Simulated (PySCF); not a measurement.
CH3S, SMILES C[S] (connectivity only; charge and spin as stated), charge -1, multiplicity 1. Heavy atoms are numbered as in [CH3:1][S:2]. Hydrogens are named by the atom that carries them.

Geometry: PBE0-D3(BJ)/def2-TZVPD. The spin state was assumed, not searched. The isomer is the one that the SMILES or the coordinates give; other isomers of the formula were not compared.

Method: PySCF with CAM-B3LYP/def2-TZVPD.

Mulliken values depend strongly on the basis, most of all with diffuse functions as here. Atomic charges (e), one atom of each kind:

```csv
atom,Mulliken,meta-Löwdin,IAO
C1 (CH3),-0.68,-0.39,-0.48
S2,-0.80,-0.83,-0.83
H on C1,0.16,0.08,0.10
```
